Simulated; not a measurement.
**C3H5ClO: harmonic frequencies at the relaxed geometry in Python**

At which frequencies does C3H5ClO vibrate? Aim: harmonic frequencies at the relaxed geometry, for C3H5ClO, run from a script. SMILES: CC(Cl)=CO.

Computed with the Python package of the program. Level of theory: PBE0/cc-pVDZ.

### Step 1. The structure

Bond lengths: C1–C2 1.471 Å, C2–Cl3 1.760 Å, C2–C4 1.396 Å, C4–O5 1.341 Å, C1–H6 1.130 Å, C1–H7 1.056 Å, C1–H8 1.151 Å, C4–H9 1.010 Å, O5–H10 1.007 Å. Angles: C1–C2–Cl3 115.9°, C1–C2–C4 125.7°, Cl3–C2–C4 118.4°, C2–C1–H6 109.7°, C2–C1–H7 116.9°, C2–C1–H8 108.1°, H6–C1–H7 109.9°, H6–C1–H8 104.1°, H7–C1–H8 107.3°, C2–C4–O5 125.0°, C2–C4–H9 121.9°, O5–C4–H9 112.7°, C4–O5–H10 112.3°.

No structure file is read: the coordinates are typed or built in the script.

### Step 2. The code

Input file freq_c3h5clo.py:

```python
'''Vibrations and zero-point energy of C3H5ClO.'''

import itertools

import dft as az
from ase import Atoms
from ase.data import atomic_numbers, covalent_radii
from ase.thermochemistry import IdealGasThermo
import numpy as np

BASIS_SET = 'cc-pVDZ'
XC = 'pbe0'

geometry_ang = [
    ('C', (-0.8942, 0.4455, 0.6437)),
    ('C', (-0.1036, 0.2684, -0.5835)),
    ('Cl', (-0.6546, 1.1721, -1.9896)),
    ('C', (1.0507, -0.5079, -0.7048)),
    ('O', (1.5435, -1.3078, 0.2516)),
    ('H', (-1.9793, 0.2109, 0.4351)),
    ('H', (-0.5717, -0.0811, 1.5002)),
    ('H', (-0.895, 1.5648, 0.9112)),
    ('H', (1.5398, -0.6049, -1.5835)),
    ('H', (1.0475, -1.2111, 1.1225)),
]
molecule = az.Crystal.molecule()
for symbol, xyz in geometry_ang:
    molecule = molecule.atom(symbol, xyz)

calculation = molecule.calculation()
calculation = calculation.basis(gaussian=BASIS_SET)
calculation = calculation.functional(XC)
symbols = [site.symbol for site in molecule.cartesian_sites]
start = np.array([site.position_ang for site in molecule.cartesian_sites], dtype=float)
report = calculation.relax(force_tolerance=0.003).run(threads=1).report
end = np.array(report['positions_ang'])

# pairs closer than 1.2 times the sum of covalent radii, before or after
radius = [covalent_radii[atomic_numbers[s]] for s in symbols]
span = lambda where, i, j: np.linalg.norm(where[i] - where[j])
bonded = [(i, j) for i, j in itertools.combinations(range(len(symbols)), 2) if min(span(start, i, j), span(end, i, j)) < 1.2 * (radius[i] + radius[j])]
print('pair        before    after (A)')
for i, j in bonded:
    print(f'{symbols[i]}{i}-{symbols[j]}{j}'.ljust(10), f'{span(start, i, j):8.4f} {span(end, i, j):8.4f}')

# frequencies need a stationary point, so they are taken at the relaxed geometry
minimum = az.Crystal.molecule()
for symbol, place in zip(symbols, end):
    minimum = minimum.atom(symbol, place.tolist())
vibrating = (
    minimum.calculation()
    .basis(gaussian=BASIS_SET)
    .functional(XC)
    .phonons(temperatures=(298.15, 498.15, 100))
)
vib = vibrating.run(threads=1).report['vibrations']
sums = vib['harmonic_sums']
modes = [m['omega_inv_cm'] for m in sums['modes_at_gamma'] if m['rigid_motion'] == 'no']
for number, w in enumerate(modes, start=1):
    print(f'mode {number:2d} {w:9.1f} 1/cm {w / 8065.544 * 1000:8.2f} meV')
print('imaginary modes:', sum(w < 0 for w in modes), ' zero-point energy:', round(sums['zero_point_energy_ev'], 4), 'eV')
# rigid rotor and ideal gas, symmetry number taken as one
gas = IdealGasThermo(vib_energies=[w / 8065.544 for w in modes if w > 0], geometry='linear' if len(modes) == 3 * len(symbols) - 5 else 'nonlinear',
                     atoms=Atoms(symbols, positions=end), symmetrynumber=1, spin=0.0)
print(f'H(298 K) - E = {gas.get_enthalpy(298.15, verbose=False):.4f} eV')
print(f'S(298 K, 1 bar) = {96485.33 * gas.get_entropy(298.15, 1e5, verbose=False):.1f} J/(mol K) with symmetry number 1')
```

### Step 3. The input behind the calls

The package turns the script's settings into the engine's input (first run):

```yaml
crystal:
  periodic: [false, false, false]
  atoms:
    - { symbol: C, position_ang: [-0.8942, 0.4455, 0.6437] }
    - { symbol: C, position_ang: [-0.1036, 0.2684, -0.5835] }
    - { symbol: Cl, position_ang: [-0.6546, 1.1721, -1.9896] }
    - { symbol: C, position_ang: [1.0507, -0.5079, -0.7048] }
    - { symbol: O, position_ang: [1.5435, -1.3078, 0.2516] }
    - { symbol: H, position_ang: [-1.9793, 0.2109, 0.4351] }
    - { symbol: H, position_ang: [-0.5717, -0.0811, 1.5002] }
    - { symbol: H, position_ang: [-0.895, 1.5648, 0.9112] }
    - { symbol: H, position_ang: [1.5398, -0.6049, -1.5835] }
    - { symbol: H, position_ang: [1.0475, -1.2111, 1.1225] }
basis:
  gaussian:
    orbitals: cc-pVDZ
hamiltonian:
  xc: pbe0
relax:
  f_tol: 0.003
```

### Step 4. Launch

Started as:

```console
$ python freq_c3h5clo.py
```

The log of the run:

```text
pair        before    after (A)
C0-C1        1.4705   1.4901
C0-H5        1.1296   1.1017
C0-H6        1.0559   1.1022
C0-H7        1.1508   1.1017
C1-Cl2       1.7599   1.7502
C1-C3        1.3963   1.3400
C3-O4        1.3407   1.3523
C3-H8        1.0103   1.0909
O4-H9        1.0069   0.9665
mode  1     137.1 1/cm    17.00 meV
mode  2     256.8 1/cm    31.84 meV
mode  3     258.0 1/cm    31.98 meV
mode  4     329.9 1/cm    40.90 meV
mode  5     344.2 1/cm    42.68 meV
mode  6     476.4 1/cm    59.06 meV
mode  7     484.4 1/cm    60.06 meV
mode  8     745.8 1/cm    92.47 meV
mode  9     908.1 1/cm   112.58 meV
mode 10     983.7 1/cm   121.97 meV
mode 11    1042.6 1/cm   129.26 meV
mode 12    1110.6 1/cm   137.70 meV
mode 13    1186.4 1/cm   147.10 meV
mode 14    1306.1 1/cm   161.93 meV
mode 15    1384.2 1/cm   171.62 meV
mode 16    1408.8 1/cm   174.67 meV
mode 17    1429.8 1/cm   177.27 meV
mode 18    1464.5 1/cm   181.58 meV
mode 19    1771.8 1/cm   219.67 meV
mode 20    3046.2 1/cm   377.68 meV
mode 21    3130.6 1/cm   388.14 meV
mode 22    3131.8 1/cm   388.29 meV
mode 23    3244.8 1/cm   402.30 meV
mode 24    3822.4 1/cm   473.92 meV
imaginary modes: 0  zero-point energy: 2.0708 eV
H(298 K) - E = 2.2593 eV
S(298 K, 1 bar) = 322.1 J/(mol K) with symmetry number 1
```

Wall time 3.3 min (1 thread of Arm Neoverse V2, shared host); peak memory 0.36 GiB.

### Step 5. Inputs of later runs

The engine's inputs for the other runs:

Run 2, against run 1:

```diff
@@ -4,10 +4,10 @@
-    - { symbol: C, position_ang: [-0.8942, 0.4455, 0.6437] }
-    - { symbol: C, position_ang: [-0.1036, 0.2684, -0.5835] }
-    - { symbol: Cl, position_ang: [-0.6546, 1.1721, -1.9896] }
-    - { symbol: C, position_ang: [1.0507, -0.5079, -0.7048] }
-    - { symbol: O, position_ang: [1.5435, -1.3078, 0.2516] }
-    - { symbol: H, position_ang: [-1.9793, 0.2109, 0.4351] }
-    - { symbol: H, position_ang: [-0.5717, -0.0811, 1.5002] }
-    - { symbol: H, position_ang: [-0.895, 1.5648, 0.9112] }
-    - { symbol: H, position_ang: [1.5398, -0.6049, -1.5835] }
-    - { symbol: H, position_ang: [1.0475, -1.2111, 1.1225] }
+    - { symbol: C, position_ang: [-0.9181748805129006, 0.4853799033373834, 0.6369616632660866] }
+    - { symbol: C, position_ang: [-0.08152352820339916, 0.26664329050284263, -0.5765300126792906] }
+    - { symbol: Cl, position_ang: [-0.5931242478035971, 1.1587109676641165, -1.9927828757484123] }
+    - { symbol: C, position_ang: [0.9950010992399211, -0.5230683556798675, -0.690884143849268] }
+    - { symbol: O, position_ang: [1.5449394889742056, -1.2876745279887771, 0.2795146847329314] }
+    - { symbol: H, position_ang: [-1.9645511101796536, 0.19166514336145954, 0.45655705167604543] }
+    - { symbol: H, position_ang: [-0.5533345691451343, -0.1004994575432196, 1.4963152567827143] }
+    - { symbol: H, position_ang: [-0.9170027216298622, 1.5460346158390224, 0.9348947911844063] }
+    - { symbol: H, position_ang: [1.536713622098245, -0.6096347115698517, -1.6338574192928497] }
+    - { symbol: H, position_ang: [1.034156847162176, -1.1786568679231082, 1.0927110039276378] }
@@ -19,2 +19,5 @@
-relax:
-  f_tol: 0.003
+phonons:
+  temperatures:
+    t_min: 298.15
+    t_max: 498.15
+    t_step: 100.0
```

### Step 6. Run by run

The 2 runs, in the order started:

```
run  kind of run  energy from run 1 (eV)  SCF cycles in all  CPU time (s)
  1   relaxation                  0.0000                 78            41
  2      phonons                  0.0000                375           160
```

### Step 7. How the relaxation of run 1 went

Step by step:

```csv
step,energy from step 1 (eV),largest force component (eV/Å)
1,0.0000,4.6919
2,-0.3636,0.8905
3,-0.3916,0.5819
4,-0.4039,0.1708
5,-0.4047,0.0406
6,-0.4048,0.0196
7,-0.4049,0.0089
8,-0.4049,0.0086
9,-0.4049,0.0014
```

Step 1 is the start.

Before: Bond lengths: C1–C2 1.471 Å, C2–Cl3 1.760 Å, C2–C4 1.396 Å, C4–O5 1.341 Å, C1–H6 1.130 Å, C1–H7 1.056 Å, C1–H8 1.151 Å, C4–H9 1.010 Å, O5–H10 1.007 Å. Angles: C1–C2–Cl3 115.9°, C1–C2–C4 125.7°, Cl3–C2–C4 118.4°, C2–C1–H6 109.7°, C2–C1–H7 116.9°, C2–C1–H8 108.1°, H6–C1–H7 109.9°, H6–C1–H8 104.1°, H7–C1–H8 107.3°, C2–C4–O5 125.0°, C2–C4–H9 121.9°, O5–C4–H9 112.7°, C4–O5–H10 112.3°.

After: Bond lengths: C1–C2 1.490 Å, C2–Cl3 1.750 Å, C2–C4 1.340 Å, C4–O5 1.352 Å, C1–H6 1.102 Å, C1–H7 1.102 Å, C1–H8 1.102 Å, C4–H9 1.091 Å, O5–H10 0.966 Å. Angles: C1–C2–Cl3 114.8°, C1–C2–C4 127.4°, Cl3–C2–C4 117.8°, C2–C1–H6 111.1°, C2–C1–H7 111.8°, C2–C1–H8 111.2°, H6–C1–H7 107.5°, H6–C1–H8 107.6°, H7–C1–H8 107.5°, C2–C4–O5 126.8°, C2–C4–H9 121.3°, O5–C4–H9 111.9°, C4–O5–H10 109.0°.

### Step 8. Vibrations

Frequencies (cm⁻¹; negative: imaginary): 137, 257, 258, 330, 344, 476, 484, 746, 908, 984, 1043, 1111, 1186, 1306, 1384, 1409, 1430, 1465, 1772, 3046, 3131, 3132, 3245, 3822.

### Step 9. Summary of results

```
                             quantity        value
                        runs compared            2
     moves of the relaxation of run 1            8
               energy gained in run 1     0.405 eV
last largest force component of run 1  0.0014 eV/Å
                    highest frequency    3822 cm⁻¹
                      imaginary modes            0
                    zero-point energy     2.071 eV
```

In words: Run 1: The relaxation took 8 moves; the largest shift is 0.063 Å, of atom 3 (Cl). All frequencies are real, so the geometry is a minimum. The values are harmonic; measured fundamentals also hold anharmonic shifts, mostly downward for stretches. Caveats:
- The frequencies are harmonic and unscaled, in a modest basis.
- The result belongs to the one conformer reached from this start, and soft torsions count as harmonic oscillators.
- The entropy takes a symmetry number of 1; a symmetric molecule's is lower by R ln(sigma).
